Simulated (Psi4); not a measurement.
**C2H3S (SMILES [CH]1CS1) at USCAN/6-31G (sweep point 3)**

What is the vertical ionisation energy of C2H3S at USCAN/6-31G (sweep point 3)? 

The calculation is run with Psi4 1.11.

4 further runs of the same task are left out: 4 that didn't finish.

## (1) The system as given

C2H3S has 6 atoms, charge 0, and is taken as a doublet. SMILES: `[CH]1CS1`. Geometry: relaxed at GFN2-xTB.

Bond lengths: C1–C2 1.457 Å, C1–S3 1.715 Å, C2–S3 1.830 Å, C1–H4 1.072 Å, C2–H5 1.087 Å, C2–H6 1.082 Å. Angles: C1–C2–S3 61.7°, C2–C1–S3 69.9°, C1–S3–C2 48.4°, C1–C2–H5 122.1°, C1–C2–H6 118.4°, S3–C2–H5 116.3°, S3–C2–H6 113.2°, C2–C1–H4 129.4°, S3–C1–H4 124.5°, H5–C2–H6 114.1°.

## (2) The energy at USCAN/6-31G (sweep point 3)

job.in

```
memory 1600 MB

molecule m {
  0 2
  C     -0.089520    -0.880900     0.217140
  C      0.242130     0.530400     0.071840
  S     -1.517460     0.038100    -0.024350
  H      0.204900    -1.715360    -0.388420
  H      0.681530     0.929580    -0.838870
  H      0.478420     1.098190     0.962660
  units angstrom
  symmetry c1
}

set basis 6-31G
set reference uks
set puream true
set scf_type pk
set dft_radial_points 99
set dft_spherical_points 590
set maxiter 150

energy_value = energy("scan")
```

Started as:

```sh
psi4 -i job.in -o job.out -n 1
```

job.out:

```text
[...]
  Running in c1 symmetry.
[...]
  Nuclear repulsion =   94.399016000517278
[...]
  Multiplicity = 2
[...]
  Nalpha       = 16
  Nbeta        = 15
[...]
    Number of basis functions: 37
[...]
   @UKS iter   1:  -475.81020836613442    9.69775e-02   1.62839e-02 ADIIS/DIIS
[...]
   @UKS iter  10:  -476.02740874640733   -9.22779e-09   5.35635e-07 DIIS
[...]
   @S^2 Observed:                7.543292178E-01
[...]
    Orbital Energies [Eh]
    ---------------------
    Alpha Occupied:
       1A    -88.541258     2A    -10.096107     3A    -10.095279
       4A     -7.874732     5A     -5.821503     6A     -5.817069
       7A     -5.810861     8A     -0.876961     9A     -0.609291
      10A     -0.574482    11A     -0.462770    12A     -0.431823
      13A     -0.329689    14A     -0.315838    15A     -0.266306
      16A     -0.177768
    Alpha Virtual:
      17A     -0.012146    18A      0.062960    19A      0.114854
      20A      0.118989    21A      0.168079    22A      0.229294
      23A      0.342279    24A      0.380797    25A      0.389462
[...]
  @UKS Final Energy:  -476.02740874640733
   => Energetics <=
    Nuclear Repulsion Energy =             94.3990160005172783
    One-Electron Energy =                -840.8353076216360478
    Two-Electron Energy =                 308.0703722089182293
    DFT Exchange-Correlation Energy =     -37.6614893342067631
    Empirical Dispersion Energy =           0.0000000000000000
    VV10 Nonlocal Energy =                  0.0000000000000000
    Total Energy =                       -476.0274087464073318
[...]
 Multipole Moments:
 ------------------------------------------------------------------------------------
     Multipole            Electronic (a.u.)      Nuclear  (a.u.)        Total (a.u.)
 ------------------------------------------------------------------------------------
 L = 1.  Multiply by 2.5417464519 to convert [e a0] to [Debye]
 Dipole X            :         -2.8058865            3.4197012            0.6138147
 Dipole Y            :         -0.3246295            0.4225024            0.0978729
 Dipole Z            :          0.1136563           -0.3652949           -0.2516386
 Magnitude           :                                                    0.6705741
[...]
```

It took 38 s on 1 thread of Intel Xeon at 2.50GHz (Skylake/Cascade Lake), shared host; peak memory 1 GiB.

## (3) The singlet cation

calc.dat

```
memory 1.6 GB

molecule molecule1 {
  1 1
  C     -0.089520    -0.880900     0.217140
  C      0.242130     0.530400     0.071840
  S     -1.517460     0.038100    -0.024350
  H      0.204900    -1.715360    -0.388420
  H      0.681530     0.929580    -0.838870
  H      0.478420     1.098190     0.962660
  symmetry c1
}

set basis 6-31G
set puream true
set scf_type pk
set dft_radial_points 99
set dft_spherical_points 590

e_tot, wfn = energy("scan", return_wfn=True)
print_variables()
```

Started as:

```sh
psi4 -n 1 calc.dat calc.out
```

calc.out:

```text
[...]
  Running in c1 symmetry.
[...]
  Nuclear repulsion =   94.399016000517278
[...]
  Multiplicity = 1
[...]
  Nalpha       = 15
  Nbeta        = 15
[...]
    Number of basis functions: 37
[...]
   @RKS iter   1:  -475.56487073163089    3.42315e-01   1.40336e-02 DIIS/ADIIS
[...]
   @RKS iter   9:  -475.71748629064490   -3.07622e-08   2.84278e-07 DIIS
[...]
    Orbital Energies [Eh]
    ---------------------
    Doubly Occupied:
       1A    -88.858759     2A    -10.422130     3A    -10.351299
       4A     -8.188824     5A     -6.133805     6A     -6.131476
       7A     -6.126254     8A     -1.164913     9A     -0.872249
      10A     -0.844951    11A     -0.726168    12A     -0.685942
      13A     -0.606490    14A     -0.581631    15A     -0.527229
[...]
  @RKS Final Energy:  -475.71748629064490
   => Energetics <=
    Nuclear Repulsion Energy =             94.3990160005172783
    One-Electron Energy =                -831.9134739287851517
    Two-Electron Energy =                 299.0907481641179970
    DFT Exchange-Correlation Energy =     -37.2937765264949590
    Empirical Dispersion Energy =           0.0000000000000000
    VV10 Nonlocal Energy =                  0.0000000000000000
    Total Energy =                       -475.7174862906448993
[...]
 Multipole Moments:
 ------------------------------------------------------------------------------------
     Multipole            Electronic (a.u.)      Nuclear  (a.u.)        Total (a.u.)
 ------------------------------------------------------------------------------------
 L = 1.  Multiply by 2.5417464519 to convert [e a0] to [Debye]
 Dipole X            :         -2.6332586            3.4197012            0.7864427
 Dipole Y            :         -0.6414358            0.4225024           -0.2189334
 Dipole Z            :          0.1892736           -0.3652949           -0.1760213
 Magnitude           :                                                    0.8351092
[...]
```

Wall time 24 s (1 thread of Intel Xeon at 2.50GHz (Skylake/Cascade Lake), shared host); peak memory 1 GiB.

## (4) Outcome

Level: USCAN/6-31G (sweep point 3).

```
                                          quantity          value
                       doublet C2H3S: total energy  -476.02741 Eh
                      doublet C2H3S: dipole moment         1.70 D
 doublet C2H3S: HOMO energy (highest over α and β)       -4.84 eV
  doublet C2H3S: LUMO energy (lowest over α and β)       -2.19 eV
                               doublet C2H3S: ⟨S²⟩          0.754
                      singlet cation: total energy  -475.71749 Eh
                       singlet cation: HOMO energy      -14.35 eV
                       singlet cation: LUMO energy      -11.70 eV
                     singlet cation: HOMO–LUMO gap        2.65 eV
vertical ionisation energy (to the singlet cation)       8.433 eV
```

Removing an electron at fixed nuclei costs 8.43 eV (194 kcal/mol). Only the singlet of the ionised species was computed; a triplet could lie lower.
